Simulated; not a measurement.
Constitutional and geometric isomers with formula C3H6O. Isolated molecules, 0 K electronic values unless said otherwise. One relaxed conformer stands for each flexible species; it need not be the lowest. Strings in code marks are SMILES.

Quantity: vertical ionisation energy (energy after one electron is removed minus that of the parent at the parent's geometry), in eV.

A: `C/C=C/O` (C–C–O–H torsion 180°)
B: `OC1CC1` (H–O–C–C torsion 37°)
C: `C1COC1`
D: `C=COC` (C–C–O–C torsion 0°)
E: `C/C=C\O` (C–C–O–H torsion 0°)
F: `CC(C)=O`

**Question.** Order them by vertical ionisation energy (energy after one electron is removed minus that of the parent at the parent's geometry) (lowest first) at the level frozen-core MP2/cc-pVTZ // B3LYP-D3(BJ)/def2-TZVP.

**Answer.** A (8.90 eV), E (9.05 eV), D (9.21 eV), B (9.98 eV), F (10.14 eV), C (10.19 eV)
